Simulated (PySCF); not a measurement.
# F2 at other levels of theory

Aim: see what other levels and later steps give for F2.

Method: each script names its method and basis; program: PySCF 2.14.0.

## Step 1: The system as given

F2: 2 atoms, charge 0, spin multiplicity 1.

Bond lengths: F1–F2 1.230 Å.

## Step 2: The base run

input.py

```python
from pyscf import gto, scf

mol = gto.M(
    atom='F 0 0 0; F 0 0 1.23',
    basis='crenbl',
    ecp={'F': 'crenbl'},
    charge=0,
    spin=0,
    verbose=4,
)
mf = scf.RHF(mol)
mf.kernel()
mf.mulliken_pop()
mf.dip_moment()
print('orbital energies (hartree):', mf.mo_energy[..., max(0, mol.nelec[1]-3):mol.nelec[0]+3].round(4))
```

The run is started by

```bash
python input.py
```

The log of the run:

```text
PySCF version 2.14.0

[INPUT] verbose = 4
[INPUT] num. atoms = 2
[INPUT] num. electrons = 14
[INPUT] charge = 0
[INPUT] spin (= nelec alpha-beta = 2S) = 0
[INPUT] symmetry False subgroup None
[INPUT] Mole.unit = angstrom
[INPUT] Symbol           X                Y                Z      unit          X                Y                Z       unit  Magmom
[INPUT]  1 F      0.000000000000   0.000000000000   0.000000000000 AA    0.000000000000   0.000000000000   0.000000000000 Bohr   0.0
[INPUT]  2 F      0.000000000000   0.000000000000   1.230000000000 AA    0.000000000000   0.000000000000   2.324363133215 Bohr   0.0

nuclear repulsion = 21.0810433618537
number of shells = 16
number of NR pGTOs = 32
number of NR cGTOs = 32
basis = crenbl
ecp = {'F': 'crenbl'}

******** <class 'pyscf.scf.hf.RHF'> ********
method = RHF
initial guess = minao
damping factor = 0
level_shift factor = 0
DIIS = <class 'pyscf.scf.diis.CDIIS'>
diis_start_cycle = 1
diis_space = 8
diis_damp = 0
SCF conv_tol = 1e-09
SCF conv_tol_grad = None
SCF max_cycles = 50
direct_scf = True
direct_scf_tol = 1e-13
Set gradient conv threshold to 3.16228e-05
Initial guess from minao.
init E= -36.0643540726959
  HOMO = -0.490654285837854  LUMO = -0.0209391306986553  gap/eV = 12.78160
cycle= 1 E= -47.544306807858  delta_E= -11.5  |g|= 0.63  |ddm|= 1.58
  HOMO = -0.673012530091935  LUMO = 0.202110667762547  gap/eV = 23.81332
cycle= 2 E= -47.5729832972722  delta_E= -0.0287  |g|= 0.106  |ddm|= 0.335
  HOMO = -0.623540430418854  LUMO = 0.263147318479889  gap/eV = 24.12800
cycle= 3 E= -47.5748025903403  delta_E= -0.00182  |g|= 0.034  |ddm|= 0.0752
  HOMO = -0.635320083412316  LUMO = 0.250673425109524  gap/eV = 24.10911
cycle= 4 E= -47.5749811550932  delta_E= -0.000179  |g|= 0.00565  |ddm|= 0.0183
  HOMO = -0.63465744545998  LUMO = 0.251311390154151  gap/eV = 24.10844
cycle= 5 E= -47.5749902816841  delta_E= -9.13e-06  |g|= 0.000184  |ddm|= 0.00529
  HOMO = -0.634716908003591  LUMO = 0.251236492481176  gap/eV = 24.10802
cycle= 6 E= -47.5749902899536  delta_E= -8.27e-09  |g|= 2.68e-05  |ddm|= 0.000332
  HOMO = -0.634711273746946  LUMO = 0.25124565671906  gap/eV = 24.10812
cycle= 7 E= -47.5749902901447  delta_E= -1.91e-10  |g|= 1.98e-06  |ddm|= 4.29e-05
  HOMO = -0.634711795332699  LUMO = 0.251245230929728  gap/eV = 24.10812
Extra cycle  E= -47.5749902901455  delta_E= -7.96e-13  |g|= 5.19e-07  |ddm|= 1.51e-06
converged SCF energy = -47.5749902901455
 ** Mulliken pop  **
pop of  0 F 2s           -0.05980
pop of  0 F 3s            0.99958
pop of  0 F 4s            0.60503
pop of  0 F 5s            0.44684
pop of  0 F 2px           0.04179
pop of  0 F 2py           0.04179
pop of  0 F 2pz           0.01911
pop of  0 F 3px           0.42011
pop of  0 F 3py           0.42011
pop of  0 F 3pz           0.19329
pop of  0 F 4px           0.98542
pop of  0 F 4py           0.98542
pop of  0 F 4pz           0.59172
pop of  0 F 5px           0.55268
pop of  0 F 5py           0.55268
pop of  0 F 5pz           0.20422
pop of  1 F 2s           -0.05980
pop of  1 F 3s            0.99958
pop of  1 F 4s            0.60503
pop of  1 F 5s            0.44684
pop of  1 F 2px           0.04179
pop of  1 F 2py           0.04179
pop of  1 F 2pz           0.01911
pop of  1 F 3px           0.42011
pop of  1 F 3py           0.42011
pop of  1 F 3pz           0.19329
pop of  1 F 4px           0.98542
pop of  1 F 4py           0.98542
pop of  1 F 4pz           0.59172
pop of  1 F 5px           0.55268
pop of  1 F 5py           0.55268
pop of  1 F 5pz           0.20422
 ** Mulliken atomic charges  **
charge of    0F =      0.00000
charge of    1F =     -0.00000
Dipole moment(X, Y, Z, Debye): -0.00000,  0.00000, -0.00000
orbital energies (hartree): [-0.8135 -0.6347 -0.6347  0.2512  0.6126  0.8195]
```

It took 0.86 s on 1 thread, shared host.

In short: E(SCF) = -47.574990 Eh, 7 cycles, μ = 0.00 D.

The bond length is a typed value, not an optimised one.

## Step 3: MP2

Run 1 changes step after the SCF: analyze → mp2.

Changes to input.py since step 2:

```diff
@@ -1,2 +1,2 @@
-from pyscf import gto, scf
+from pyscf import gto, scf, mp
 
@@ -12,3 +12,3 @@
 mf.kernel()
-mf.mulliken_pop()
+mp.MP2(mf).kernel()
 mf.dip_moment()
```

The run is started by

```bash
python input.py
```

The log of the run:

```text
PySCF version 2.14.0

[INPUT] verbose = 4
[INPUT] num. atoms = 2
[INPUT] num. electrons = 14
[INPUT] charge = 0
[INPUT] spin (= nelec alpha-beta = 2S) = 0
[INPUT] symmetry False subgroup None
[INPUT] Mole.unit = angstrom
[INPUT] Symbol           X                Y                Z      unit          X                Y                Z       unit  Magmom
[INPUT]  1 F      0.000000000000   0.000000000000   0.000000000000 AA    0.000000000000   0.000000000000   0.000000000000 Bohr   0.0
[INPUT]  2 F      0.000000000000   0.000000000000   1.230000000000 AA    0.000000000000   0.000000000000   2.324363133215 Bohr   0.0

nuclear repulsion = 21.0810433618537
number of shells = 16
number of NR pGTOs = 32
number of NR cGTOs = 32
basis = crenbl
ecp = {'F': 'crenbl'}

******** <class 'pyscf.scf.hf.RHF'> ********
method = RHF
initial guess = minao
damping factor = 0
level_shift factor = 0
DIIS = <class 'pyscf.scf.diis.CDIIS'>
diis_start_cycle = 1
diis_space = 8
diis_damp = 0
SCF conv_tol = 1e-09
SCF conv_tol_grad = None
SCF max_cycles = 50
direct_scf = True
direct_scf_tol = 1e-13
Set gradient conv threshold to 3.16228e-05
Initial guess from minao.
init E= -36.0643540726959
  HOMO = -0.490654285837854  LUMO = -0.0209391306986553  gap/eV = 12.78160
cycle= 1 E= -47.544306807858  delta_E= -11.5  |g|= 0.63  |ddm|= 1.58
  HOMO = -0.673012530091935  LUMO = 0.202110667762547  gap/eV = 23.81332
cycle= 2 E= -47.5729832972722  delta_E= -0.0287  |g|= 0.106  |ddm|= 0.335
  HOMO = -0.623540430418854  LUMO = 0.263147318479889  gap/eV = 24.12800
cycle= 3 E= -47.5748025903403  delta_E= -0.00182  |g|= 0.034  |ddm|= 0.0752
  HOMO = -0.635320083412316  LUMO = 0.250673425109524  gap/eV = 24.10911
cycle= 4 E= -47.5749811550932  delta_E= -0.000179  |g|= 0.00565  |ddm|= 0.0183
  HOMO = -0.63465744545998  LUMO = 0.251311390154151  gap/eV = 24.10844
cycle= 5 E= -47.5749902816841  delta_E= -9.13e-06  |g|= 0.000184  |ddm|= 0.00529
  HOMO = -0.634716908003591  LUMO = 0.251236492481176  gap/eV = 24.10802
cycle= 6 E= -47.5749902899536  delta_E= -8.27e-09  |g|= 2.68e-05  |ddm|= 0.000332
  HOMO = -0.634711273746946  LUMO = 0.25124565671906  gap/eV = 24.10812
cycle= 7 E= -47.5749902901447  delta_E= -1.91e-10  |g|= 1.98e-06  |ddm|= 4.29e-05
  HOMO = -0.634711795332699  LUMO = 0.251245230929728  gap/eV = 24.10812
Extra cycle  E= -47.5749902901455  delta_E= -7.96e-13  |g|= 5.19e-07  |ddm|= 1.51e-06
converged SCF energy = -47.5749902901455

******** <class 'pyscf.mp.mp2.RMP2'> ********
nocc = 7, nmo = 32
E(RMP2) = -47.844267562563  E_corr = -0.269277272417567
E(SCS-RMP2) = -47.8410001170608  E_corr = -0.266009826915392
E_corr(same-spin) = -0.0659110384450248
E_corr(oppo-spin) = -0.203366233972542
Dipole moment(X, Y, Z, Debye): -0.00000,  0.00000, -0.00000
orbital energies (hartree): [-0.8135 -0.6347 -0.6347  0.2512  0.6126  0.8195]
```

It took 0.98 s on 1 thread, shared host.

This run: E(SCF) = -47.574990 Eh (no change), 7 cycles, E(MP2) − E(SCF) = -0.26928 Eh, μ = 0.00 D (of the SCF density).

(Part 1 of 3 ends here.)
